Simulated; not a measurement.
Input file:

```yaml
crystal:
  periodic: [false, false, false]
  atoms:
    - {symbol: Al, position_ang: [0.000000, 0.000000, 0.841455]}
    - {symbol: Mg, position_ang: [0.000000, 0.000000, -5.470757]}
    - {symbol: H, position_ang: [0.000000, 0.000000, 4.629302]}
basis:
  gaussian: {orbitals: cc-pVDZ}
magnetization: {spin_polarized: true, initial_magnetization: 2}
correlation: {method: ccsd_t, electrons: outside_noble_gas}
```

```sh
$ dft run in.yaml --threads 1 --pin off --events-out ev --progress --plain --max-ram 2393MiB
```

Output:

```
390 factors; integrals over basis functions are off by at most 3.9e-4 eV
mean field evaluation 1: about -12026.4916 eV, gradient 4.5e0 eV
mean field evaluation 2: about -12026.4957 eV, gradient 4.5e0 eV
mean field evaluation 4: about -12026.9177 eV, gradient 1.8e-1 eV
mean field evaluation 8: about -12026.9196 eV, gradient 3.0e-3 eV
mean field evaluation 16: about -12026.9180 eV, gradient 2.3e-1 eV
mean field evaluation 32: about -12026.9196 eV, gradient 4.2e-5 eV
mean field evaluation 64: about -12026.9165 eV, gradient 1.2e-1 eV
mean field evaluation 96: about -12026.9191 eV, gradient 4.5e-2 eV
mean field evaluation 128: about -12026.8382 eV, gradient 3.2e-1 eV
mean field evaluation 160: about -12026.8013 eV, gradient 2.1e0 eV
mean field evaluation 192: about -12025.0852 eV, gradient 1.9e-2 eV
mean field evaluation 224: about -12025.1557 eV, gradient 1.3e-3 eV
mean field evaluation 256: about -12025.0841 eV, gradient 1.1e0 eV
mean field evaluation 288: about -12025.1035 eV, gradient 2.5e-2 eV
mean field evaluation 320: about -12023.7984 eV, gradient 6.2e-3 eV
mean field evaluation 352: about -12023.7590 eV, gradient 2.2e-1 eV
mean field evaluation 384: about -12022.9557 eV, gradient 3.0e-1 eV
mean field evaluation 416: about -12023.7670 eV, gradient 5.0e-1 eV
mean field evaluation 448: about -12023.8054 eV, gradient 4.1e-1 eV
mean field evaluation 480: about -12023.8041 eV, gradient 8.7e-2 eV
mean field evaluation 512: about -12023.8665 eV, gradient 7.3e0 eV
mean field evaluation 544: about -12026.8387 eV, gradient 2.6e-1 eV
mean field evaluation 576: about -12025.1072 eV, gradient 1.0e-2 eV
mean field evaluation 608: about -12026.8407 eV, gradient 2.7e-6 eV
mean field evaluation 640: about -12023.7287 eV, gradient 1.6e-1 eV
mean field -12026.91955180 eV, -441.9811413898 hartree, gradient 4.7e-6 eV, S^2 2.014724; 26 other end points of the search recorded, 0 dependent functions left out
determinant -12026.91955180 eV, -441.9811413898 hartree, with singles and doubles -12029.10173629 eV, -442.0613351908 hartree
determinant -12026.84071311 eV, -441.9782441212 hartree, with singles and doubles -12029.02976982 eV, -442.0586904717 hartree
determinant -12025.15567899 eV, -441.9163202598 hartree, with singles and doubles -12026.55435844 eV, -441.9677207814 hartree
determinant -12025.10721903 eV, -441.9145393888 hartree, with singles and doubles -12026.47791171 eV, -441.9649114159 hartree
determinant -12025.10357461 eV, -441.9144054590 hartree, with singles and doubles -12026.47315676 eV, -441.9647366748 hartree
determinant -12025.08548278 eV, -441.9137405964 hartree, with singles and doubles -12026.45369614 eV, -441.9640215099 hartree
determinant -12025.08522567 eV, -441.9137311478 hartree, with singles and doubles -12026.45338068 eV, -441.9640099172 hartree
determinant -12025.07788292 eV, -441.9134613069 hartree, with singles and doubles -12026.44650399 eV, -441.9637572034 hartree
determinant -12023.80482769 eV, -441.8666773899 hartree, with singles and doubles -12026.57393482 eV, -441.9684401999 hartree
determinant -12023.79838929 eV, -441.8664407831 hartree, with singles and doubles -12026.54266734 eV, -441.9672911412 hartree
determinant -12023.76253651 eV, -441.8651232177 hartree, with singles and doubles -12026.32880582 eV, -441.9594318755 hartree
determinant -12023.76252335 eV, -441.8651227341 hartree, with singles and doubles -12026.32558753 eV, -441.9593136055 hartree
determinant -12023.75379671 eV, -441.8648020361 hartree, with singles and doubles -12026.31308327 eV, -441.9588540822 hartree
determinant -12023.75187917 eV, -441.8647315679 hartree, with singles and doubles -12026.30883632 eV, -441.9586980097 hartree
determinant -12023.64081909 eV, -441.8606501850 hartree, with singles and doubles -12026.22327975 eV, -441.9555538637 hartree
determinant -12026.91955180 eV, -441.9811413898 hartree, with singles and doubles -12029.10176123 eV, -442.0613361073 hartree
determinant -12026.84071311 eV, -441.9782441212 hartree, with singles and doubles -12029.03019100 eV, -442.0587059496 hartree
10 core orbitals not correlated: weight in the atoms' cores, before any rotation towards them, 1.000 or more for the frozen orbitals, at most 0.000 for the correlated occupied ones
reference -12026.91955180 eV, -441.9811413898 hartree; 4, 2 occupied and 27, 29 virtual orbitals, 390 factors
second order -1.42060346 eV of doubles, -0.00000000 eV of singles
cycle   1  -2.18220900 eV  change    4.3e-7 eV  update   3.3e-6
perturbative correction -0.01957327 eV, -0.0007193043 hartree
Total energy: -12029.12133407 eV, -442.0620553958 hartree
```

For the same geometry and basis full CI lies 10.1 meV lower.

Ran on 1 thread of AMD EPYC 7B13, shared host: 4.8 s wall, 0.16 GiB peak host memory.
